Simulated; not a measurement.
Job for the program: R-CCSD(T)/cc-pVTZ on H2O2 (SMILES OO), a point of a torsion scan.

Input:
```yaml
crystal:
  periodic: [false, false, false]
  atoms:
    - {symbol: O, position_ang: [-0.65194734, 0.38714474, 0.27344324]}
    - {symbol: O, position_ang: [0.64926404, 0.37961985, -0.27610560]}
    - {symbol: H, position_ang: [-1.08382007, -0.37202864, -0.14313236]}
    - {symbol: H, position_ang: [0.71893013, 1.23744791, -0.71844496]}
basis:
  gaussian:
    orbitals: cc-pVTZ
magnetization: {spin_polarized: false}
correlation: {method: ccsd_t, electrons: outside_noble_gas}
scf: {lower_state_search: off}
```

Program output:

```
WARN dft: RAYON_NUM_THREADS=2 ignored (pool sized by the plan → 2); use --threads N
Functional definition: HF
these checks for a lower state are left out or cut short: stability, starts, cluster_reference, orbital_swaps, neighbouring_geometries, increment
integrals: 0.07 GiB planned
528 factors; integrals over basis functions are off by at most 7.7e-4 eV
mean field: 0.12 GiB planned
mean field evaluation 1: about -4103.5524 eV, gradient 2.3e1 eV
mean field evaluation 2: about -4103.5596 eV, gradient 2.3e1 eV
mean field evaluation 4: about -4104.4882 eV, gradient 2.0e0 eV
mean field evaluation 8: about -4104.4971 eV, gradient 4.0e-5 eV
mean field -4104.49714974 eV, -150.8374881247 hartree, gradient 2.5e-6 eV, S^2 0.000000; 0 other end points of the search recorded, 0 dependent functions left out
2 core orbitals not correlated
reference -4104.49714974 eV, -150.8374881247 hartree; 7, 7 occupied and 79, 79 virtual orbitals, 528 factors
second order -13.42924844 eV of doubles, -0.00000000 eV of singles
coupled cluster: 0.23 GiB planned
cycle   1  -13.27176679 eV  change    1.6e-1 eV  update   6.4e-2
cycle   2  -13.59123176 eV  change   -3.2e-1 eV  update   1.9e-2
cycle   3  -13.64520699 eV  change   -5.4e-2 eV  update   8.0e-3
cycle   4  -13.64321444 eV  change    2.0e-3 eV  update   1.9e-3
cycle   5  -13.64448017 eV  change   -1.3e-3 eV  update   8.7e-4
cycle   6  -13.64451559 eV  change   -3.5e-5 eV  update   3.2e-4
cycle   7  -13.64438677 eV  change    1.3e-4 eV  update   1.4e-4
cycle   8  -13.64435447 eV  change    3.2e-5 eV  update   5.9e-5
cycle   9  -13.64434482 eV  change    9.7e-6 eV  update   2.8e-5
cycle  10  -13.64434445 eV  change    3.6e-7 eV  update   1.1e-5
perturbative correction -0.48474337 eV, -0.0178139902 hartree
Total energy: -4118.62623756 eV, -151.3567225250 hartree
Checks for a lower state left out: stability, starts, cluster_reference, orbital_swaps, neighbouring_geometries, increment
```

The run converged.

Cost: very roughly 2.1 core-seconds.
